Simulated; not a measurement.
Cartesian coordinates in Å:
```
N -1.124 -0.292 -0.102
C 0.129 -0.174 -0.124
O 0.897 -1.066 -0.765
S 1.197 1.046 0.586
H -1.596 0.440 0.412
H 0.290 -1.718 -1.141
H 0.206 1.765 1.132
```

The species carries charge 0 and has multiplicity 1.

Question: List the r2SCAN/def2-TZVPP orbital energies in eV (the Gaussian-basis code of the program). (An estimate is asked.)

Answer: Computed: Occupied: -2409.91, -517.19, -384.92, -276.64, -214.33, -158.42, -158.32, -158.17, -28.99, -23.73, -20.20, -16.34, -14.00, -12.00, -11.20, -10.41, -10.10, -7.62, -7.09, -6.58. Lowest empty: -0.76, -0.45, 0.56, 1.93, 2.19, 3.99, 4.25, 5.80.
